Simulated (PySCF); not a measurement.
Species: 2-cyanothioacetamide, C3H4N2S.
Bonds: N1–C2 (triple), C2–C3, C3–C4, C4–N5, C4–S6 (double). Hydrogens: H7, H8 on C3; H9, H10 on N5.

Level of theory: TDDFT CAM-B3LYP/def2-SVPD, vertical, gas phase, core orbitals frozen in the response in PySCF. Isolated species at its PBE0-D3(BJ)/def2-SVP geometry (one conformer only). Torsions of this conformer, `[N:1]#[C:2][CH2:3][C:4]([NH2:5])=[S:6]`: C2–C3–C4–N5 -2°, H–N5–C4–C3 180°, H–N5–C4–C3 1°.

Problem. What does the calculation give for the low-lying excited states?

Solution. 

```
state  E (eV)  ν̃ (cm⁻¹)       f  |μ| (D)  main configurations (H = HOMO, L = LUMO)
   S1    3.47      27950  0.0000     0.04                                 H→L (98%)
   S2    5.13      41370   0.198     3.19                               H-1→L (93%)
   S3    5.94      47940   0.080     1.88                               H→L+1 (86%)
   S4    6.30      50790  0.0086     0.60                             H-1→L+1 (90%)
   S5    6.47      52180   0.062     1.59                  H→L+2 (80%), H→L+5 (13%)
   S6    6.78      54710  0.0005     0.14                             H-1→L+2 (89%)
   S7    6.91      55710  0.0027     0.32                               H→L+3 (90%)
   S8    6.93      55870  0.0083     0.56                  H→L+5 (58%), H→L+4 (25%)
   S9    7.20      58040   0.028     1.01   H→L+4 (56%), H→L+5 (21%), H-1→L+3 (10%)
  S10    7.34      59190  0.0093     0.58              H-1→L+4 (69%), H-1→L+5 (10%)
```

Triplets, Tamm–Dancoff:

| state | E (eV) | λ (nm) | main configurations (H = HOMO, L = LUMO) |
| --- | --- | --- | --- |
| T1 | 3.17 | 391.7 | H→L (98%) |
| T2 | 3.21 | 386.3 | H-1→L (96%) |
| T3 | 5.67 | 218.7 | H→L+1 (68%), H→L+2 (13%) |
| T4 | 6.12 | 202.7 | H→L+2 (41%), H→L+1 (16%), H→L+5 (16%) |

The lowest singlet lies at 3.47 eV (358 nm, ultraviolet) and is dark (f under 0.0005); its leading configuration is HOMO→LUMO (98%). The strongest level in the table is S2 at 5.13 eV (242 nm, f = 0.198). S1 has the pattern of n→π* at C=S. Orbital energies (eV): HOMO-3 -11.78, HOMO-2 -11.59, HOMO-1 -8.55, HOMO -8.05, LUMO -0.47, LUMO+1 0.71, LUMO+2 1.03. Of the 10 states listed, 4 reach f = 0.01 and 1 stays under 0.0005. Weighted by f, the mean energy of these states is 5.78 eV. No computed singlet lies in the visible range (380 to 750 nm); the lowest, at 358 nm, stands 0.20 eV above its violet end (3.26 eV); a Tamm–Dancoff triplet lies at 392 nm, without intensity as long as spin–orbit coupling is left out. The vertical ionisation energy (ΔSCF) is 8.93 eV, 1.59 eV above S10. Only the lowest 10 singlets were computed, as vertical energies without vibronic structure.

The TDDFT CAM-B3LYP/def2-SVPD run behind this (10 atoms in its input) took 4.6 min of wall time on one thread (processor not recorded).
